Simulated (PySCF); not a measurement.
# One shape, several levels: singlet NO+

Aim: a comparison of 6 runs (B3LYP/def2-TZVPPD, BHLYP/def2-TZVPPD, PBE/def2-TZVPPD, SVWN5/def2-TZVPPD, TPSS/def2-TZVPPD, wB97M-V/def2-TZVPPD) of singlet NO+. 

The calculation is run with PySCF 2.14.0.

3 further runs of the same task are left out: 1 that didn't finish, 2 set aside as unsound or not needed. Runs told in other sessions of the task aren't counted.

## Step 1: The structure to begin with

NO+: 2 atoms, total charge +1, spin state singlet. SMILES of the parent species: `[N]=O`. Geometry: relaxed at GFN2-xTB. That shape belongs to the parent species and isn't relaxed for this state.

Bond lengths: N1–O2 1.155 Å.

## Step 2: A single-point energy at B3LYP/def2-TZVPPD (run 1)

Input file calc.py:

```python
from pyscf import gto, dft

mol = gto.Mole()
mol.atom = '''
N     -0.490230     0.179450    -0.247330
O      0.490230    -0.179450     0.247330
'''
mol.basis = 'def2-tzvppd'
mol.charge = 1
mol.verbose = 3
mol.max_memory = 1860
mol.build()

mf = dft.RKS(mol)
mf.xc = 'b3lyp'
mf.grids.level = 5
mf.conv_tol = 1e-10
mf.kernel()
if not mf.converged:
    mf = mf.newton().run(mf.mo_coeff, mf.mo_occ)

energy = mf.e_tot
print('Final energy', energy)
```

On the command line:

```console
OMP_NUM_THREADS=1 python calc.py
```

Standard output:

```text
converged SCF energy = -129.568851993876
Final energy -129.56885199387565
```

It took 3.9 s on 1 thread of Intel Xeon Platinum 8375C at 2.90GHz (Ice Lake), shared host; peak memory 0.35 GiB.

## Step 3: The energy at BHLYP/def2-TZVPPD (run 2)

Input file calc.py:

```python
from pyscf import gto, dft

system = gto.Mole()
system.atom = 'N -0.490230 0.179450 -0.247330; O 0.490230 -0.179450 0.247330'
system.verbose = 4
system.max_memory = 1860
system.charge = 1
system.basis = 'def2-tzvppd'
system.build()

myscf = dft.RKS(system, xc='bhandhlyp')
myscf.grids.level = 5
myscf.conv_tol = 1e-10
myscf.kernel()
if not myscf.converged:
    myscf = myscf.newton().run(myscf.mo_coeff, myscf.mo_occ)

etot = myscf.e_tot
print('E(%s) = %.9f' % ('BHLYP', etot))
```

On the command line:

```console
OMP_NUM_THREADS=1 python calc.py
```

Standard output:

```text
PySCF version 2.14.0

[INPUT] num. atoms = 2
[INPUT] num. electrons = 14
[INPUT] charge = 1
[INPUT] spin (= nelec alpha-beta = 2S) = 0
[INPUT] symmetry False subgroup None
[INPUT] Mole.unit = angstrom
[INPUT] Symbol           X                Y                Z      unit          X                Y                Z       unit  Magmom
[INPUT]  1 N     -0.490230000000   0.179450000000  -0.247330000000 AA   -0.926400438046   0.339111353053  -0.467385962389 Bohr   0.0
[INPUT]  2 O      0.490230000000  -0.179450000000   0.247330000000 AA    0.926400438046  -0.339111353053   0.467385962389 Bohr   0.0

nuclear repulsion = 25.6496318634862
number of shells = 27
number of NR pGTOs = 107
number of NR cGTOs = 77
basis = def2-tzvppd
ecp = {}

[... 51 lines left out ...]
converged SCF energy = -129.492171373065
E(BHLYP) = -129.492171373
```

Wall time 3.9 s (1 thread of Intel Xeon Platinum 8375C at 2.90GHz (Ice Lake), shared host); peak memory 0.35 GiB.

Runs 3 to 4 aren't shown in full; the table further down has their settings and results.

## Step 4: A single-point energy at TPSS/def2-TZVPPD (run 5)

Input file run.py:

```python
from pyscf import gto, dft

mol = gto.M(
    atom='''
N       -0.490230       0.179450      -0.247330
O        0.490230      -0.179450       0.247330
''',
    spin=0,
    charge=1,
    verbose=3,
    max_memory=1860,
    basis='def2-tzvppd',
)

calc0 = dft.RKS(mol)
calc0.xc = 'tpss'
calc0.conv_tol = 1e-10
calc0.grids.level = 5
calc0.kernel()
if not calc0.converged:
    calc0 = calc0.newton().run(calc0.mo_coeff, calc0.mo_occ)

e_tot = calc0.e_tot
print('E(%s) = %.9f' % ('TPSS', e_tot))
```

On the command line:

```console
OMP_NUM_THREADS=1 python run.py
```

Standard output:

```text
converged SCF energy = -129.599920381375
E(TPSS) = -129.599920381
```

It took 5.7 s on 1 thread of Intel Xeon Platinum 8375C at 2.90GHz (Ice Lake), shared host; peak memory 0.39 GiB.

## Step 5: A single-point energy at wB97M-V/def2-TZVPPD (run 6)

Input file calc.py:

```python
from pyscf import gto, dft

molecule = gto.M(
    atom='N -0.490230 0.179450 -0.247330; O 0.490230 -0.179450 0.247330',
    verbose=4,
    charge=1,
    max_memory=1860,
    basis='def2-tzvppd',
)

ks = dft.RKS(molecule, xc='wb97m-v')
ks.grids.level = 5
ks.nlcgrids.level = 1
ks.conv_tol = 1e-10
ks.kernel()
if not ks.converged:
    ks = ks.newton().run(ks.mo_coeff, ks.mo_occ)

e_final = ks.e_tot
print('E = %.10f Eh' % e_final)
```

On the command line:

```console
OMP_NUM_THREADS=1 python calc.py
```

Standard output:

```text
PySCF version 2.14.0

[INPUT] num. atoms = 2
[INPUT] num. electrons = 14
[INPUT] charge = 1
[INPUT] spin (= nelec alpha-beta = 2S) = 0
[INPUT] symmetry False subgroup None
[INPUT] Mole.unit = angstrom
[INPUT] Symbol           X                Y                Z      unit          X                Y                Z       unit  Magmom
[INPUT]  1 N     -0.490230000000   0.179450000000  -0.247330000000 AA   -0.926400438046   0.339111353053  -0.467385962389 Bohr   0.0
[INPUT]  2 O      0.490230000000  -0.179450000000   0.247330000000 AA    0.926400438046  -0.339111353053   0.467385962389 Bohr   0.0

nuclear repulsion = 25.6496318634862
number of shells = 27
number of NR pGTOs = 107
number of NR cGTOs = 77
basis = def2-tzvppd
ecp = {}

[... 61 lines left out ...]
converged SCF energy = -129.549365013266
E = -129.5493650133 Eh
```

Wall time 12 s (1 thread of Intel Xeon Platinum 8375C at 2.90GHz (Ice Lake), shared host); peak memory 0.39 GiB.

## Step 6: Overview of the runs

| run | level | nlc grid | energy (Eh) | HOMO energy (eV) | LUMO energy (eV) | HOMO–LUMO gap (eV) | wall time |
| --- | --- | --- | --- | --- | --- | --- | --- |
| 1 | B3LYP/def2-TZVPPD | – | -129.568852 | -24.82 | -14.50 | 10.32 | 3.9 s |
| 2 | BHLYP/def2-TZVPPD | – | -129.492171 | -27.24 | -12.63 | 14.62 | 3.9 s |
| 3 | PBE/def2-TZVPPD | – | -129.451925 | -22.97 | -15.51 | 7.46 | 3.9 s |
| 4 | SVWN5/def2-TZVPPD | – | -128.605901 | -23.05 | -15.76 | 7.29 | 2.2 s |
| 5 | TPSS/def2-TZVPPD | – | -129.599920 | -23.21 | -15.38 | 7.83 | 5.7 s |
| 6 | wB97M-V/def2-TZVPPD | 1 | -129.549365 | -27.67 | -11.34 | 16.33 | 12 s |

## Step 7: Outcome

| quantity | value |
| --- | --- |
| run 6: total energy | -129.54937 Eh |
| run 6: HOMO energy | -27.67 eV |
| run 6: LUMO energy | -11.34 eV |
| run 6: HOMO–LUMO gap | 16.33 eV |

In words: The HOMO–LUMO gap runs from 7.29 eV (SVWN5/def2-TZVPPD) to 16.33 eV (wB97M-V/def2-TZVPPD). Totals of different functionals can't be ranked against each other. All runs together took 32 s, the longest 12 s.
